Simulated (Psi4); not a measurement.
**FNO-CCSD(T)/cc-pVDZ (occ tolerance 1e-05, sweep point 5) run of CH3AlO (Al(CO)H3)**

Aim: the energy change on altering one bond length of CH3AlO (Al(CO)H3) at FNO-CCSD(T)/cc-pVDZ (occ tolerance 1e-05, sweep point 5), from 2 runs. 

The results are computed with Psi4 1.11.

## Step 1: The molecule

The species is CH3AlO (6 atoms), meant as a singlet with charge 0. SMILES: `[H][Al]([H])([H])<-[C-]#[O+]`. Geometry: a GFN2-xTB relaxation, a rough one for these elements and not checked as a minimum.

Bond lengths: Al1–C2 2.094 Å, C2–O3 1.126 Å, Al1–H4 1.577 Å, Al1–H5 1.545 Å, Al1–H6 1.577 Å. Angles: Al1–C2–O3 141.2°, C2–Al1–H4 78.4°, C2–Al1–H5 133.6°, C2–Al1–H6 78.3°, H4–Al1–H5 118.1°, H4–Al1–H6 119.8°, H5–Al1–H6 118.1°.

## Step 2: The energy at FNO-CCSD(T)/cc-pVDZ (occ tolerance 1e-05, sweep point 5)

Input file ch3alo.py:

```python
import psi4

psi4.set_memory(1600000000)
psi4.set_num_threads(1)
psi4.core.set_output_file('run.log', False)

molecule = psi4.geometry("""
Al    -0.199510    -0.012510    -0.765670
C      0.178800     0.454460     1.239830
O      0.582630    -0.003390     2.185370
H      1.364860    -0.193790    -0.688020
H     -0.782320     0.784950    -1.953560
H     -1.144460    -1.029730    -0.017950
symmetry c1
""")

options = {'basis': 'cc-pVDZ', 'puream': True, 'scf_type': 'pk', 'num_frozen_docc': 7, 'occ_tolerance': 1e-05}
psi4.set_options(options)

energy_value, wavefunction = psi4.energy("fno-ccsd(t)", return_wfn=True)
print(f'fno-ccsd(t) energy: {energy_value:.10f} Eh')
for k, v in sorted(psi4.core.scalar_variables().items()):
    print(f'{k:45s} {v:18.10f}')
```

Command:

```
$ python ch3alo.py
```

run.log:

```text
[...]
  Running in c1 symmetry.
[...]
  Nuclear repulsion =   81.517240259074100
[...]
  Multiplicity = 1
[...]
  Nalpha       = 15
  Nbeta        = 15
[...]
    Number of basis functions: 61
[...]
   @RHF iter   1:  -356.31592638688113   -1.03208e+00   4.45129e-03 ADIIS/DIIS
[...]
   @RHF iter  12:  -356.36372808889416   -7.04858e-12   6.55523e-09 DIIS
[...]
    Orbital Energies [Eh]
    ---------------------
    Doubly Occupied:
       1A    -58.460395     2A    -20.713079     3A    -11.422834
       4A     -4.879709     5A     -3.195045     6A     -3.192755
       7A     -3.192054     8A     -1.566655     9A     -0.849964
      10A     -0.710794    11A     -0.679580    12A     -0.668763
      13A     -0.515443    14A     -0.428898    15A     -0.413118
[...]
  @RHF Final Energy:  -356.36372808889416
   => Energetics <=
    Nuclear Repulsion Energy =             81.5172402590741001
    One-Electron Energy =                -653.9837661500210970
    Two-Electron Energy =                 216.1027978020528337
    Total Energy =                       -356.3637280888941632
[...]
 Multipole Moments:
 ------------------------------------------------------------------------------------
     Multipole            Electronic (a.u.)      Nuclear  (a.u.)        Total (a.u.)
 ------------------------------------------------------------------------------------
 L = 1.  Multiply by 2.5417464519 to convert [e a0] to [Debye]
 Dipole X            :          0.5112614           -0.5186576           -0.0073962
 Dipole Y            :          1.0203239           -0.5500844            0.4702395
 Dipole Z            :          3.1957378           -2.6358589            0.5598789
 Magnitude           :                                                    0.7311937
[...]
      * MP2 total energy:                   -356.741135083183
[...]
      * MP2 total energy:                   -356.741135083183
[...]
      * MP3 total energy:                   -356.756134373258
[...]
      * CCSD total energy:                  -356.769613159238
[...]
      * CCSD(T) total energy                -356.783239621432
[...]
```

It took 5.1 s on 1 thread of AMD EPYC 9R45 (Zen 5), shared host; peak memory 0.3 GiB.

## Step 3: The distorted shape, same level

Input file job.py:

```python
import psi4

psi4.set_memory('1600 MB')
psi4.set_num_threads(1)
psi4.core.set_output_file('ch3alo.out', False)

m = psi4.geometry("""
0 1
Al    -0.388662    -0.245991    -1.768403
C      0.178800     0.454460     1.239830
O      0.582630    -0.003390     2.185370
H      1.175708    -0.427271    -1.690753
H     -0.971472     0.551469    -2.956293
H     -1.333612    -1.263211    -1.020683
symmetry c1
""")

psi4.set_options(dict(reference='rhf', puream=True, scf_type='pk', num_frozen_docc=7, occ_tolerance=1e-05))

e_tot = psi4.energy("fno-ccsd(t)/cc-pVDZ")
print(f'total energy {e_tot:.8f} hartree = {e_tot * 27.211386:.5f} eV')
```

Command:

```
$ python job.py
```

ch3alo.out:

```text
[...]
  Running in c1 symmetry.
[...]
  Nuclear repulsion =   68.607174183529537
[...]
  Multiplicity = 1
[...]
  Nalpha       = 15
  Nbeta        = 15
[...]
    Number of basis functions: 61
[...]
   @RHF iter   1:  -356.33612664036491   -1.36858e+00   4.55665e-03 DIIS/ADIIS
[...]
   @RHF iter  11:  -356.37955804215829   -2.21689e-12   5.17151e-09 DIIS
[...]
    Orbital Energies [Eh]
    ---------------------
    Doubly Occupied:
       1A    -58.472551     2A    -20.690521     3A    -11.390192
       4A     -4.890018     5A     -3.204879     6A     -3.202212
       7A     -3.201920     8A     -1.544117     9A     -0.821105
      10A     -0.654585    11A     -0.654069    12A     -0.595902
      13A     -0.553382    14A     -0.426974    15A     -0.426235
[...]
  @RHF Final Energy:  -356.37955804215829
   => Energetics <=
    Nuclear Repulsion Energy =             68.6071741835295370
    One-Electron Energy =                -628.5161420241533961
    Two-Electron Energy =                 203.5294097984655934
    Total Energy =                       -356.3795580421582372
[...]
 Multipole Moments:
 ------------------------------------------------------------------------------------
     Multipole            Electronic (a.u.)      Nuclear  (a.u.)        Total (a.u.)
 ------------------------------------------------------------------------------------
 L = 1.  Multiply by 2.5417464519 to convert [e a0] to [Debye]
 Dipole X            :          0.6649618           -0.6902837           -0.0253219
 Dipole Y            :          1.1135777           -0.7619321            0.3516456
 Dipole Z            :          3.8892255           -3.5456834            0.3435421
 Magnitude           :                                                    0.4922570
[...]
      * MP2 total energy:                   -356.746714395989
[...]
      * MP2 total energy:                   -356.746714395989
[...]
      * MP3 total energy:                   -356.763705308996
[...]
      * CCSD total energy:                  -356.777788338105
[...]
      * CCSD(T) total energy                -356.789969897071
[...]
```

The script printed:

```text
total energy -356.78996990 hartree = -9708.74959 eV
```

It took 4.8 s on 1 thread of AMD EPYC 9R45 (Zen 5), shared host; peak memory 0.32 GiB.

## Step 4: Results

Level: FNO-CCSD(T)/cc-pVDZ (occ tolerance 1e-05, sweep point 5), 7 core orbitals frozen.

```
                                                          quantity          value
                                         first shape: total energy  -356.78324 Eh
                  first shape: HOMO energy (Hartree–Fock orbitals)      -11.24 eV
                  first shape: LUMO energy (Hartree–Fock orbitals)        2.22 eV
                first shape: HOMO–LUMO gap (Hartree–Fock orbitals)       13.46 eV
          first shape: correlation energy (7 core orbitals frozen)     -419.5 mEh
                                       first shape: (T) correction     -13.63 mEh
                                        first shape: T1 diagnostic          0.018
                                     distorted shape: total energy  -356.78997 Eh
              distorted shape: HOMO energy (Hartree–Fock orbitals)      -11.60 eV
              distorted shape: LUMO energy (Hartree–Fock orbitals)        1.33 eV
            distorted shape: HOMO–LUMO gap (Hartree–Fock orbitals)       12.93 eV
      distorted shape: correlation energy (7 core orbitals frozen)     -410.4 mEh
                                   distorted shape: (T) correction     -12.18 mEh
                                    distorted shape: T1 diagnostic          0.016
energy change with the Al1–C2 bond stretched from 2.094 to 3.140 Å      -0.183 eV
```

With the Al1–C2 bond stretched from 2.094 to 3.140 Å the energy falls by 0.18 eV (17.7 kJ/mol). The first shape isn't relaxed at this level, so the change isn't measured from a minimum. The triples (first shape) make up 3.2 % of the correlation energy. The triples (distorted shape) make up 3.0 % of the correlation energy.
